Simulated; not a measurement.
`C=C=C(C)N` → `C1=NCCC1`  (isomerisation)

Program: an electronic-structure code. Geometries: PBE0-D4/def2-TZVP. ΔE: electronic, gas phase. CCSD(T)/CBS is the MP2 limit (def2-TZVPP, def2-QZVPP) plus CCSD(T) − MP2 in def2-TZVPP, frozen cores. Functionals use def2-TZVPP. B3LYP here is the variant with VWN-RPA as its local correlation; programs differ in this. HSE06 is defined as in plane-wave codes. Each species was taken in one conformer, which may not be the lowest.

```tsv
level	ΔE (kcal/mol)	difference from CCSD(T)/CBS
LDA (SPW92)	-26.5	0.4
PBE-D4	-23.9	3.0
revPBE-D4	-25.0	1.9
r2SCAN-D4	-24.3	2.6
B97M-V	-24.2	2.7
PBE0-D4	-27.3	-0.4
B3LYP-D4	-22.1	4.8
r2SCAN0-D4	-26.9	0.0
HSE06-D4	-27.1	-0.2
BHLYP-D4	-25.5	1.4
CAM-B3LYP-D4	-24.9	2.0
ωB97X-V	-29.6	-2.7
B2PLYP	-24.3	2.6
PBE-QIDH	-30.2	-3.3
revPBE	-22.2	4.7
BLYP	-17.8	9.1
r2SCAN	-24.3	2.6
PBE0	-26.9	0.0
B3LYP	-21.2	5.7
r2SCANh	-25.3	1.6
r2SCAN0	-26.8	0.1
HSE06	-26.8	0.1
BHLYP	-25.0	1.9
CAM-B3LYP	-24.6	2.3
RPA@PBE/def2-TZVPP	-29.6	-2.7
HF/def2-SVP	-28.1	-1.2
MP2/def2-SVP	-31.2	-4.3
CCSD/def2-SVP	-30.2	-3.3
CCSD(T)/def2-SVP	-30.0	-3.1
HF/def2-TZVPP	-26.6	0.3
MP2/def2-TZVPP	-29.0	-2.1
SCS-MP2/def2-TZVPP	-28.8	-1.9
CCSD/def2-TZVPP	-28.3	-1.4
CCSD(T)/def2-TZVPP	-28.0	-1.1
HF/def2-QZVPP	-26.5	0.4
MP2/def2-QZVPP	-28.3	-1.4
SCS-MP2/def2-QZVPP	-28.1	-1.2
HF/CBS(def2)	-26.5	0.4
MP2/CBS(def2)	-27.9	-1.0
CCSD/CBS(def2)	-27.2	-0.3
CCSD(T)/CBS	-26.9	0
```

Largest T1 diagnostic among the species: 0.012.

The D4 term adds −0.9 kcal/mol with B3LYP and −0.4 kcal/mol with PBE0; it sums over pairs of atoms, weighted by their polarisabilities, and B3LYP, whose exchange is more repulsive, gets the larger term. At CCSD(T), def2-SVP lies −3.1 kcal/mol from the extrapolated value and def2-TZVPP −1.1 kcal/mol. From r2SCAN to r2SCAN0 (25 % exact exchange), in def2-TZVPP and without D4, ΔE moves by −2.6 kcal/mol.

CCSD(T)/CBS has its own doubt, a few kJ/mol and more with outer-core shells, so smaller differences from it don't rank the levels.

Wall times of runs on species here (12 atoms): revPBE-D4/def2-TZVPP single point (2 runs), 1.3 to 1.8 s each; CAM-B3LYP-D4/def2-TZVPP single point (2 runs), 1.9 to 2.6 s each; r2SCAN-D4/def2-TZVPP single point (2 runs), 2.7 to 4.3 s each; CCSD(T)/def2-SVP single point (2 runs), 3.1 to 4.6 s each; MP2/def2-QZVPP single point (2 runs), 17 to 22 s each; PBE0-D4/def2-TZVP vibrational analysis (2 runs), 93 s to 2.2 min each. They ran on 4 threads of Arm Neoverse V2 or Intel Xeon Platinum 8581C. The hosts were shared, and the program was a development build.
